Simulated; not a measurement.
One start relaxed at several levels (unnamed code in def2-TZVP; correlated levels with the program's default frozen cores; the program runs unrestricted): [hydrogen isocyanide]+, multiplicity 2.

```xyz
3

C      1.0952     0.2230    -0.0103
N     -0.0545    -0.0286    -0.0047
H     -1.0408    -0.1943     0.0150
```
Charge +1, spin multiplicity 2.

CCSD(T) started from a stationary point reached with PBE0/def2-TZVP. Bonds are judged by distance (1.2 times the sum of covalent radii, 1.32 for bridging hydrogen, 1.5 where pieces are held stiffly; atoms across a flat four-ring of two O, N, S or halogen bridges, and doubly bridged s-block atoms, are not joined).

The multiplicity alone is fixed; the levels may sit in different spatial states.

| level | first stationary point | lowering from it (kcal/mol) | final structure | point group | C–N bonds (Å) | N–H bonds (Å) | lowest mode (cm⁻¹) | rough cost (core-s, shared machine) |
|---|---|---|---|---|---|---|---|---|
| PBE | minimum | 0.0 | same bonds | C∞v | 1.141 | 1.029 | 561 | 10 |
| r2SCAN | minimum | 0.0 | same bonds | C∞v | 1.134 | 1.020 | 594 | 20 |
| B3LYP (VWN5) | minimum | 0.0 | same bonds | C∞v | 1.131 | 1.021 | 622 | 20 |
| PBE0 | minimum | 0.0 | same bonds | C∞v | 1.130 | 1.020 | 638 | 20 |
| CCSD(T) | minimum | 0.0 | same bonds | C∞v | … | … | … | 300 (from a pre-relaxed start) |

Estimate the withheld CCSD(T) entries.


- CCSD(T), C–N bonds (Å): 1.140
- CCSD(T), N–H bonds (Å): 1.022
- CCSD(T), lowest mode (cm⁻¹): 605

No other multiplicity that converged ends lower.
PBE, B3LYP (VWN5): At the end point <S²> = 0.77.
r2SCAN: At the end point <S²> = 0.80.
PBE0: At the end point <S²> = 0.78.
CCSD(T): <S²> of the reference determinant is 1.06 against 0.75 for a pure state, so the energy is that of a mixture of spin states.
CCSD(T): The T1 diagnostic is 0.056, a warning sign for a single-reference method.
